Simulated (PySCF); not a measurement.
Structure problem from calculated spectra and properties.

Elements present: C, H and S. Monoisotopic mass: 90.0503 u.

* Dipole: 1.77 D [CAM-B3LYP/def2-SVPD]
* Polarisability: 71.9 au [CAM-B3LYP/def2-SVPD]
* 1H NMR: chemical shifts (computed TMS as zero) by class: 2.37 (4 H), 1.26 (6 H) ppm [GIAO PBE0/pcSseg-1]
* Triplet: lowest triplet excitation (Tamm–Dancoff): 5.08 eV [TDA CAM-B3LYP/def2-SVPD]
* NMR, other nuclei: isotropic shieldings of nuclei other than C and H, by class: 470 (1 S) ppm [GIAO PBE0/pcSseg-1]
* UV, first state: lowest singlet excitation: 5.49 eV (226 nm, f = 0.000) [TDDFT CAM-B3LYP/def2-SVPD]
* 13C NMR: chemical shifts (computed TMS as zero) by class: 29.7 (2 C), 17.5 (2 C) ppm [GIAO PBE0/pcSseg-1]
* Rotational structure: rotational constants A, B, C: 6.331, 2.315, 2.050 GHz [GFN2-xTB]

Gas-phase values; electronic properties from PySCF, density fitting. Levels stand in brackets. Geometry: GFN2-xTB, one conformer, isolated molecule. Each NMR value is the plain mean over a class of atoms that symmetry, rotation or inversion makes alike.

Task: Which formula fits the mass and the elements?

Result: C4H10S (calculated 90.0503). No other formula that holds each of these elements comes within 0.0003 u with a fitting electron parity and a possible valence count.

Task: Give a SMILES that accounts for the data.

Result: Numbering: `[CH3:1][CH2:2][S:3][CH2:4][CH3:5]`. Its formula, C4H10S, gives 0 degrees of unsaturation, so no ring and no π bond. 4 carbons fall into 2 classes; from least to most shielded: sp3 carbon bound to sulfur [C2/C4] (29.7 ppm, 2 C), methyl carbon [C1/C5] (17.5 ppm, 2 C). Hydrogen classes from least to most shielded: 4 H on 2 like atoms (sp3 carbon bound to sulfur), C2/C4 (2.37 ppm), 6 H on 2 methyl carbons, C1/C5 (1.26 ppm). The other shieldings belong to: 470 ppm, sulfide sulfur [S3]. By its constants the optimised geometry is an asymmetric top. Structure: diethyl sulfide, `CCSCC`. Computed isomers that give other values at the same levels: `CC(C)(C)S` (rotational constant A: 4.498 GHz; this holds for the one conformer computed); `CCCCS` (rotational constant A: 15.950 GHz; this holds for the one conformer computed); `CC[C@H](C)S` (smallest rotational constant: 1.858 GHz; this holds for the one conformer computed). The assignments are read from this structure; whether some other isomer fits the data as well wasn't checked.

The values belong to the conformer `[CH3:1][CH2:2][S:3][CH2:4][CH3:5]`: C1–C2–S3–C4 -79°, C2–S3–C4–C5 -81°.

Run times: 5 timed runs behind this (inputs of 15 atoms) took 12 to 27 s of wall time each (median 24 s), on one thread of Arm Neoverse V2 (where recorded). Of these: PBE0/pcSseg-1 NMR shielding, 12 s; TDDFT PBE0/def2-SVPD, 24 s; TDDFT CAM-B3LYP/def2-SVPD (2 runs), 26 to 27 s each. Each time covers all that its run computed. Some hosts were shared with other jobs, which can slow a run.
